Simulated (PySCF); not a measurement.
## What binds to formaldehyde, and how strongly

Gas-phase complexes of formaldehyde, each in one structure from a short search with a few starts, optimised by PBE0-D3(BJ)/def2-SVPD or PBE0-D3(BJ)/def2-TZVPD; other ways of binding may lie lower. Energies in kcal/mol, wB97M-D3(BJ)/def2-TZVPD, counterpoise-corrected (PySCF): interaction is complex less parts frozen as they stand in it, binding adds what it costs to deform them. Contacts are written partner···formaldehyde; electrostatic, Pauli and orbital are terms of the uncorrected same energy, whose rest is dispersion or correlation.

3 other partners are left out, for which the search missed the form known or expected to bind best.

Frequency runs check only 2 of the 5 structures; these show no clear imaginary mode. 2 further partners within 0.25 kcal/mol of a listed one are not ranked.

Problem. Order these partners of formaldehyde by binding energy, strongest first: chloromethane, hydrogen sulfide, bromide, methanimine, ethylene.

Solution. bromide (-10.0), methanimine (-3.8), chloromethane (-3.0), hydrogen sulfide (-2.0), ethylene (-0.8).
```json
{"partner": "bromide", "contact": "Br···C", "distance (Å)": "3.11", "binding": "-10.0", "interaction": "-10.2", "electrostatic": "-15.4", "Pauli": "12.9", "orbital": "-6.8"}
{"partner": "methanimine", "contact": "N···H", "distance (Å)": "2.39", "binding": "-3.8", "interaction": "-3.9", "electrostatic": "-5.8", "Pauli": "5.0", "orbital": "-1.9"}
{"partner": "chloromethane", "contact": "H···O", "distance (Å)": "2.37", "binding": "-3.0", "interaction": "-3.0", "electrostatic": "-4.2", "Pauli": "3.6", "orbital": "-1.2"}
{"partner": "hydrogen sulfide", "contact": "S···C", "distance (Å)": "3.32", "binding": "-2.0", "interaction": "-2.0", "electrostatic": "-3.3", "Pauli": "3.5", "orbital": "-1.2"}
{"partner": "ethylene", "contact": "H···O", "distance (Å)": "2.62", "binding": "-0.8", "interaction": "-0.8", "electrostatic": "-0.8", "Pauli": "0.8", "orbital": "-0.3"}
```

Run times: 9 timed runs behind this (inputs of 5 to 10 atoms) took 13 s to 5.7 min of wall time each (median 38 s), on one thread of various AMD EPYC, Arm Neoverse and Intel Xeon processors. The hosts were shared, so the times are rough.
